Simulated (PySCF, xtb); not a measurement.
One start, two levels: AlH3 (intended: SMILES [AlH3]), bond Al1-H4 stretched by 0.9 A.

```xyz
4

Al    -0.1009     0.1602     0.1209
H      0.6824     1.4469     0.4968
H     -1.5789    -0.0057     0.5663
H      0.9975    -1.6014    -1.1839
```
Charge 0, spin multiplicity 1.

With GFN2-xTB as run in xtb the first stationary point (minimum) lies 34.4 kcal/mol below the start; the intended bonds are there; point group D3h.

Task: What does PBE-D3(BJ)/def2-SVP, restricted, density fitting in PySCF 2.14.0 give from the same start?

Result: The same connectivity: the first stationary point (minimum) lies 41.2 kcal/mol below the start; the intended bonds are there; point group D3h.
Bonds (Å): Al1–H2 1.601, Al1–H3 1.601, Al1–H4 1.601; angles (°): H2–Al1–H3 120.0, H2–Al1–H4 120.0, H3–Al1–H4 120.0.  Bonds are judged by distance (1.2 times the sum of covalent radii, 1.32 for bridging hydrogen, 1.5 where pieces are held stiffly; atoms across a flat four-ring of two O, N, S or halogen bridges, and doubly bridged s-block atoms, are not joined).
